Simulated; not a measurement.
Input for the program: U-CCSD(T)/cc-pVTZ on O2, 2S+1 = 3, a point of a bond scan (R = 1.204 Å).

Input:
```yaml
crystal:
  periodic: [false, false, false]
  atoms:
    - {symbol: O, position_ang: [-0.00000000, -0.00000000, -0.60212117]}
    - {symbol: O, position_ang: [0.00000000, 0.00000000, 0.60212117]}
basis:
  gaussian:
    orbitals: cc-pVTZ
magnetization: {spin_polarized: true, initial_magnetization: 2}
correlation: {method: ccsd_t, electrons: outside_noble_gas}
scf: {omitted_lower_state_checks: [cluster_reference]}
```

Output:

```
Functional definition: HF
[...]
these checks for a lower state are left out or cut short: cluster_reference
integrals: 0.04 GiB planned
375 factors; integrals over basis functions are off by at most 5.3e-4 eV
mean field: 0.09 GiB planned
mean field evaluation 1: about -4072.1061 eV, gradient 1.4e1 eV
mean field evaluation 2: about -4072.1168 eV, gradient 1.4e1 eV
mean field evaluation 4: about -4072.8666 eV, gradient 1.5e0 eV
mean field evaluation 8: about -4072.8838 eV, gradient 1.2e-4 eV
mean field evaluation 16: about -4072.8830 eV, gradient 1.2e-1 eV
mean field -4072.88379034 eV, -149.6757185951 hartree, gradient 1.5e-6 eV, S^2 2.042329; 2 other end points of the search recorded, 0 dependent functions left out
2 core orbitals not correlated
reference -4072.88379034 eV, -149.6757185951 hartree; 7, 5 occupied and 51, 53 virtual orbitals, 375 factors
second order -11.80769274 eV of doubles, -0.00000000 eV of singles
coupled cluster: 0.15 GiB planned
cycle   1  -11.39972618 eV  change    4.1e-1 eV  update   8.0e-2
cycle   2  -11.79228363 eV  change   -3.9e-1 eV  update   2.4e-2
cycle   3  -11.85365480 eV  change   -6.1e-2 eV  update   9.9e-3
cycle   4  -11.85143873 eV  change    2.2e-3 eV  update   1.6e-3
cycle   5  -11.85101032 eV  change    4.3e-4 eV  update   4.3e-4
cycle   6  -11.85113108 eV  change   -1.2e-4 eV  update   1.3e-4
cycle   7  -11.85121370 eV  change   -8.3e-5 eV  update   3.5e-5
cycle   8  -11.85121933 eV  change   -5.6e-6 eV  update   8.6e-6
perturbative correction -0.48178560 eV, -0.0177052943 hartree
Total energy: -4085.21679527 eV, -150.1289481666 hartree
Checks for a lower state left out: cluster_reference
```

The calculation finished and met its thresholds.

Cost: around 2.3 core-seconds (rough).
